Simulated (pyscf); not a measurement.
H₃C–Zn–CH₃ + H₂Se → methane (CH₄) + H₃C–Zn–SeH (four-centre exchange; singlet surface; C–Zn, H–Se broken, C–H, Se–Zn formed). PySCF, gas phase, ωB97X-D3(BJ)/def2-SVP geometries. Rate constants from transition-state theory, ωB97M-D3(BJ)/def2-TZVP energies (ideal gas, 1 atm, RRHO with modes under 100 cm⁻¹ raised to 100, one conformer, R ln 2 for chiral ones without a mode under 150 cm⁻¹; no tunnelling), k in cm³ molecule⁻¹ s⁻¹.

```tsv
T (K)	1000/T	log10 k
298	3.354	-25.96
600	1.667	-18.86
900	1.111	?
1200	0.833	-14.87
```

Task: Fit an Arrhenius line to the three values, give the activation energy, and predict k at 900 K.

Result: Least squares gives log10 k = -11.37 − 4.37 × 1000/T, so Ea = 4.37 × ln 10 × 1.987 = 20.0 kcal/mol, against an electronic barrier of 18.2. At 900 K the line gives -16.23; the computed value is -16.28 (ΔG‡ = 43.8 kcal/mol), close to the line. On the reactant side the descent ends in a complex (not fully relaxed), 5.7 kcal/mol under the separated species and 20.2 kcal/mol under the saddle at ωB97X-D3(BJ)/def2-TZVP. At ωB97X-D3(BJ)/def2-TZVP the barrier from the zero used here is 14.6 kcal/mol. This is the saddle that the search found; another between the same sides may lie lower. Elements up to Kr have no core potential and no relativistic terms here.
